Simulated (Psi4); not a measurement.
# UHSE06/def2-SVPD run of C2H6N (SMILES [CH2]CN)

What is the vertical doublet–quartet gap of C2H6N at UHSE06/def2-SVPD? 

The results are computed with Psi4 1.11.

2 further runs of the same task are left out: 2 that didn't finish.

**1. Starting point**

C2H6N has 9 atoms, charge 0, and is taken as a doublet. As SMILES, `[CH2]CN`. Geometry: relaxed at GFN2-xTB. This is one conformer, not always the lowest.

Bond lengths: C1–C2 1.470 Å, C2–N3 1.450 Å, C1–H4 1.071 Å, C1–H5 1.071 Å, C2–H6 1.115 Å, C2–H7 1.103 Å, N3–H8 1.013 Å, N3–H9 1.014 Å. Some angles: C1–C2–N3 112.3°, C1–C2–H6 109.0°, C1–C2–H7 110.2°, N3–C2–H6 112.8°, N3–C2–H7 107.3°, C2–C1–H4 119.8°, C2–C1–H5 120.5°, C2–N3–H8 110.9°, C2–N3–H9 110.6°, H6–C2–H7 105.0°.

**2. A single-point energy at UHSE06/def2-SVPD**

Contents of c2h6n.json:

```json
{
  "schema_name": "qcschema_input",
  "schema_version": 1,
  "molecule": {
    "schema_name": "qcschema_molecule",
    "schema_version": 2,
    "symbols": ["C", "C", "N", "H", "H", "H", "H", "H", "H"],
    "geometry": [-1.67363594, 0.9024954, -1.42923766, 0.75687311, -0.05068245, -0.47985815, 0.49724364, -1.36011148, 1.91347998, -1.76092239, 1.81145367, -3.2360804, -3.36677386, 0.65121852, -0.35084655, 2.13011818, 1.54432198, -0.39158905, 1.58264563, -1.39962565, -1.83781535, 2.21050713, -1.85665592, 2.61073223, -0.3760366, -0.24241407, 3.20123385],
    "molecular_charge": 0,
    "molecular_multiplicity": 2,
    "fix_symmetry": "c1"
  },
  "driver": "energy",
  "model": {
    "method": "hse06",
    "basis": "def2-SVPD"
  },
  "keywords": {
    "reference": "uks",
    "puream": true,
    "e_convergence": 1e-09,
    "d_convergence": 1e-08,
    "scf_type": "pk",
    "dft_radial_points": 99,
    "dft_spherical_points": 590,
    "maxiter": 200,
    "scf_properties": ["MAYER_INDICES", "WIBERG_LOWDIN_INDICES", "DIPOLE"]
  }
}
```

On the command line:

```sh
psi4 --qcschema c2h6n.json -n 1 --memory 1600MB
```

stdout:

```text
[...]
  Running in c1 symmetry.
[...]
  Nuclear repulsion =   76.742630329391901
[...]
  Multiplicity = 2
[...]
  Nalpha       = 13
  Nbeta        = 12
[...]
    Number of basis functions: 108
[...]
   @UKS iter   1:  -133.96816437044950   -1.92603e-01   6.93867e-03 DIIS/ADIIS
[...]
   @UKS iter  13:  -134.26222520895101   -4.17799e-12   4.36780e-09 DIIS
[...]
   @S^2 Observed:                7.548364785E-01
[...]
    Orbital Energies [Eh]
    ---------------------
    Alpha Occupied:
       1A    -14.360502     2A    -10.246344     3A    -10.221347
       4A     -0.889049     5A     -0.732567     6A     -0.599001
       7A     -0.497520     8A     -0.467487     9A     -0.422950
      10A     -0.387774    11A     -0.375090    12A     -0.245205
      13A     -0.201154
    Alpha Virtual:
      14A      0.019226    15A      0.046490    16A      0.056852
      17A      0.089934    18A      0.101022    19A      0.112017
      20A      0.125598    21A      0.157703    22A      0.172902
      23A      0.174504    24A      0.185181    25A      0.207523
[...]
  @UKS Final Energy:  -134.26222520895101
   => Energetics <=
    Nuclear Repulsion Energy =             76.7426303293919005
    One-Electron Energy =                -331.8890263261465634
    Two-Electron Energy =                 136.3113673589651285
    DFT Exchange-Correlation Energy =     -15.4271965711614545
    Empirical Dispersion Energy =           0.0000000000000000
    VV10 Nonlocal Energy =                  0.0000000000000000
    Total Energy =                       -134.2622252089510084
[...]
 Multipole Moments:
 ------------------------------------------------------------------------------------
     Multipole            Electronic (a.u.)      Nuclear  (a.u.)        Total (a.u.)
 ------------------------------------------------------------------------------------
 L = 1.  Multiply by 2.5417464519 to convert [e a0] to [Debye]
 Dipole X            :         -0.0972861            0.4515346            0.3542485
 Dipole Y            :         -0.4641881            0.8155955            0.3514074
 Dipole Z            :          0.3821942           -0.2672196            0.1149746
 Magnitude           :                                                    0.5120531
[...]
```

The result, in JSON:

```text
{
 "driver": "energy",
 "model": {
  "method": "hse06",
  "basis": "def2-SVPD"
 },
 "success": true,
 "return_result": -134.262225208951,
 "properties": {
  "calcinfo_nbasis": 108,
  "calcinfo_nmo": 108,
  "calcinfo_nalpha": 13,
  "calcinfo_nbeta": 12,
  "calcinfo_natom": 9,
  "nuclear_repulsion_energy": 76.7426303293919,
  "return_energy": -134.262225208951,
  "scf_one_electron_energy": -331.88902632614656,
  "scf_two_electron_energy": 136.31136735896513,
  "scf_xc_energy": -15.427196571161454,
  "scf_dipole_moment": [0.35424849889828597, 0.3514074302073932, 0.1149745884783554],
  "scf_total_energy": -134.262225208951,
  "scf_iterations": 13
 }
}
```

Run time: 2.3 min. Hardware: 1 thread of Intel Xeon Platinum 8259CL at 2.50GHz (Skylake/Cascade Lake), shared host; peak memory 0.73 GiB.

**3. The quartet, same level**

Contents of input.json:

```json
{
  "schema_name": "qcschema_input",
  "schema_version": 1,
  "molecule": {
    "schema_name": "qcschema_molecule",
    "schema_version": 2,
    "symbols": ["C", "C", "N", "H", "H", "H", "H", "H", "H"],
    "geometry": [-1.67363594, 0.9024954, -1.42923766, 0.75687311, -0.05068245, -0.47985815, 0.49724364, -1.36011148, 1.91347998, -1.76092239, 1.81145367, -3.2360804, -3.36677386, 0.65121852, -0.35084655, 2.13011818, 1.54432198, -0.39158905, 1.58264563, -1.39962565, -1.83781535, 2.21050713, -1.85665592, 2.61073223, -0.3760366, -0.24241407, 3.20123385],
    "molecular_charge": 0,
    "molecular_multiplicity": 4,
    "fix_symmetry": "c1"
  },
  "driver": "energy",
  "model": {
    "method": "hse06",
    "basis": "def2-SVPD"
  },
  "keywords": {
    "reference": "uks",
    "puream": true,
    "e_convergence": 1e-09,
    "d_convergence": 1e-08,
    "scf_type": "pk",
    "dft_radial_points": 99,
    "dft_spherical_points": 590,
    "maxiter": 200,
    "scf_properties": ["LOWDIN_CHARGES", "WIBERG_LOWDIN_INDICES", "MULLIKEN_CHARGES"]
  }
}
```

On the command line:

```sh
psi4 --qcschema input.json -n 1 --memory 1600MB
```

stdout, shortened:

```text
[...]
  Running in c1 symmetry.
[...]
  Nuclear repulsion =   76.742630329391901
[...]
  Multiplicity = 4
[...]
  Nalpha       = 14
  Nbeta        = 11
[...]
    Number of basis functions: 108
[...]
   @UKS iter   1:  -133.79259484922542   -1.70334e-02   5.76960e-03 DIIS/ADIIS
[...]
   @UKS iter  14:  -134.04044299203002   -3.43903e-12   3.11052e-09 DIIS
[...]
   @S^2 Observed:                3.759038751E+00
[...]
  @UKS Final Energy:  -134.04044299203002
   => Energetics <=
    Nuclear Repulsion Energy =             76.7426303293919005
    One-Electron Energy =                -329.8525612411372094
    Two-Electron Energy =                 134.3914843107424701
    DFT Exchange-Correlation Energy =     -15.3219963910271630
    Empirical Dispersion Energy =           0.0000000000000000
    VV10 Nonlocal Energy =                  0.0000000000000000
    Total Energy =                       -134.0404429920300231
[...]
 Multipole Moments:
 ------------------------------------------------------------------------------------
     Multipole            Electronic (a.u.)      Nuclear  (a.u.)        Total (a.u.)
 ------------------------------------------------------------------------------------
 L = 1.  Multiply by 2.5417464519 to convert [e a0] to [Debye]
 Dipole X            :         -0.9532530            0.4515346           -0.5017183
 Dipole Y            :         -0.7676833            0.8155955            0.0479122
 Dipole Z            :         -0.5740046           -0.2672196           -0.8412242
 Magnitude           :                                                    0.9806503
[...]
  Mulliken Charges: (a.u.)
   Center  Symbol    Alpha    Beta     Spin     Total
       1     C     3.43155  2.20842  1.22314  0.36003
       2     C     3.43761  2.95802  0.47960 -0.39563
       3     N     4.91202  2.92961  1.98240 -0.84163
       4     H     0.54640  0.60459 -0.05819 -0.15100
       5     H     0.55074  0.67609 -0.12535 -0.22682
       6     H     0.49004  0.36290  0.12714  0.14707
       7     H     0.36222  0.44356 -0.08134  0.19422
       8     H     0.13653  0.41332 -0.27679  0.45014
       9     H     0.13288  0.40350 -0.27062  0.46362
   Total alpha = 14.00000, Total beta = 11.00000, Total charge =  0.00000
[...]
```

The result, in JSON:

```text
{
 "driver": "energy",
 "model": {
  "method": "hse06",
  "basis": "def2-SVPD"
 },
 "success": true,
 "return_result": -134.04044299203002,
 "properties": {
  "calcinfo_nbasis": 108,
  "calcinfo_nmo": 108,
  "calcinfo_nalpha": 14,
  "calcinfo_nbeta": 11,
  "calcinfo_natom": 9,
  "nuclear_repulsion_energy": 76.7426303293919,
  "return_energy": -134.04044299203002,
  "scf_one_electron_energy": -329.8525612411372,
  "scf_two_electron_energy": 134.39148431074247,
  "scf_xc_energy": -15.321996391027163,
  "scf_dipole_moment": [-0.5017183276047918, 0.04791223552787527, -0.8412242396709881],
  "scf_total_energy": -134.04044299203002,
  "scf_iterations": 14
 }
}
```

Run time: 2.6 min. Hardware: 1 thread of Intel Xeon Platinum 8259CL at 2.50GHz (Skylake/Cascade Lake), shared host; peak memory 0.73 GiB.

**4. Results**

At UHSE06/def2-SVPD:

```
                                        quantity          value
                           doublet: total energy  -134.26223 Eh
                          doublet: dipole moment         1.30 D
     doublet: HOMO energy (highest over α and β)       -5.47 eV
      doublet: LUMO energy (lowest over α and β)       -1.50 eV
                                   doublet: ⟨S²⟩          0.755
                           quartet: total energy  -134.04044 Eh
                          quartet: dipole moment         2.49 D
     quartet: HOMO energy (highest over α and β)       -1.43 eV
                                   quartet: ⟨S²⟩          3.759
vertical energy of the quartet above the doublet       6.035 eV
```

What this shows: At this shape the quartet lies 6.04 eV (139 kcal/mol) above the doublet. Mulliken charges (quartet) run from -0.84 on N3 to +0.46 on H9; in a basis this large or diffuse they mean little.
